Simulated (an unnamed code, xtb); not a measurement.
## Ranking isomers of C4H5OP

5 gas-phase structures of C4H5OP, from a drawn sample of its isomers (lower ones may exist). Each was relaxed with GFN2-xTB:

A. `CC1=CP=CO1`, a singlet
B. `O=[PH]1C=CC=C1`, a singlet
C. `Pc1ccoc1`, a singlet
D. `CC1=PC=CO1`, a singlet
E. `CC1=COC=P1`, a singlet

Estimate their order in r2SCAN-D4/def2-SVP//GFN2-xTB energy at these geometries, lowest first.

Calculated order at r2SCAN-D4/def2-SVP//GFN2-xTB: A (0.0), D (1.2), E (3.3), C (11.8), B (15.9) kcal/mol.

Energies above the lowest of each column, in kcal/mol; the last columns are at r2SCAN-D4/def2-SVP geometries (a dash: not run or not comparable):

| structure | GFN2-xTB | HF/STO-3G | r2SCAN-D4/def2-SVP//GFN2-xTB | r2SCAN-D4/def2-SVP | CCSD(T)/def2-SVP + ΔMP2/def2-TZVPP |
| --- | --- | --- | --- | --- | --- |
| A | 5.5 | 0.0 | 0.0 | 0.0 | 0.0 |
| D | 6.7 | 1.3 | 1.2 | 0.0 | 0.4 |
| E | 7.5 | 3.2 | 3.3 | 3.4 | 3.6 |
| C | 9.7 | 8.6 | 11.8 | 11.0 | 11.5 |
| B | 0.0 | 108.2 | 15.9 | 14.5 | – |

CCSD(T)/def2-SVP + ΔMP2/def2-TZVPP puts A lowest of those it was run on, with D within 1 kcal/mol; GFN2-xTB picks B. Flexible structures stand in one conformer each, not always the lowest. Frequencies (GFN2-xTB) were run for A, C, D, E alone. ΔMP2 is the change of the MP2 energy from the smaller to the larger basis.

Over these structures GFN2-xTB departs from r2SCAN-D4/def2-SVP//GFN2-xTB by 6.8 kcal/mol on average once a common shift is removed. The r2SCAN-D4/def2-SVP//GFN2-xTB energy: about 2.3 s on a shared host (unnamed code, xtb 6.7.1).

Hardware for the timed runs behind this: 2 threads of Intel Xeon at 2.7 GHz. The machines were shared with other jobs. The unnamed code was a development build.
